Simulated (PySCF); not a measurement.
Gas-phase reaction: SiHF₃ + H + SiH₂Cl = 2 SiH₂F + ClF

Computed with PySCF (xtb for GFN2) and rigid-rotor harmonic-oscillator thermochemistry at 1 bar. † marks an energy on the PBE0/def2-TZVP geometry and frequencies; other levels use their own. CCSD(T) freezes the core. 6-31G* has spherical d functions here. Open shells (unrestricted): H (multiplicity 2), SiH₂Cl (multiplicity 2), SiH₂F (multiplicity 2); the rest are closed-shell singlets. GFN2 has no spin-polarisation term. B3LYP is the form with VWN-RPA correlation. SiH₂Cl, SiH₂F: computed as isolated molecules; such fragments, hydroxides, amides, oligomers or adducts are transient or little studied in the gas. CCSD(T) isn't extrapolated to the basis-set limit; its ΔH°(298 K) is 515.9 kJ in def2-SVP and 532.0 kJ in def2-TZVPP. The harmonic model lacks anharmonicity and excited electronic states, which grow with temperature; levels with a mode under 35 cm⁻¹ are left out.

```json
[
 {"level": "B3LYP/6-31G*", "ΔE electronic, kJ": "496", "ΔH°(298 K), kJ": "501", "ΔS°(298 K), J/K": "63", "ΔG°(2500 K), kJ": "384"},
 {"level": "CCSD(T)/def2-SVP†", "ΔE electronic, kJ": "510", "ΔH°(298 K), kJ": "516", "ΔS°(298 K), J/K": "63", "ΔG°(2500 K), kJ": "399"},
 {"level": "GFN2-xTB", "ΔE electronic, kJ": "341", "ΔH°(298 K), kJ": "348", "ΔS°(298 K), J/K": "58", "ΔG°(2500 K), kJ": "243"},
 {"level": "M06-2X/def2-TZVP†", "ΔE electronic, kJ": "531", "ΔH°(298 K), kJ": "537", "ΔS°(298 K), J/K": "63", "ΔG°(2500 K), kJ": "420"},
 {"level": "PBE0/def2-TZVP", "ΔE electronic, kJ": "510", "ΔH°(298 K), kJ": "516", "ΔS°(298 K), J/K": "63", "ΔG°(2500 K), kJ": "399"},
 {"level": "LDA/def2-TZVP†", "ΔE electronic, kJ": "506", "ΔH°(298 K), kJ": "511", "ΔS°(298 K), J/K": "63", "ΔG°(2500 K), kJ": "395"},
 {"level": "ωB97M-V/def2-TZVP†", "ΔE electronic, kJ": "524", "ΔH°(298 K), kJ": "530", "ΔS°(298 K), J/K": "63", "ΔG°(2500 K), kJ": "413"},
 {"level": "ωB97X-V/def2-TZVP†", "ΔE electronic, kJ": "518", "ΔH°(298 K), kJ": "523", "ΔS°(298 K), J/K": "63", "ΔG°(2500 K), kJ": "406"}
]
```
ΔH° is lowest at GFN2-xTB and highest at M06-2X/def2-TZVP†. No reference value is set beside these.
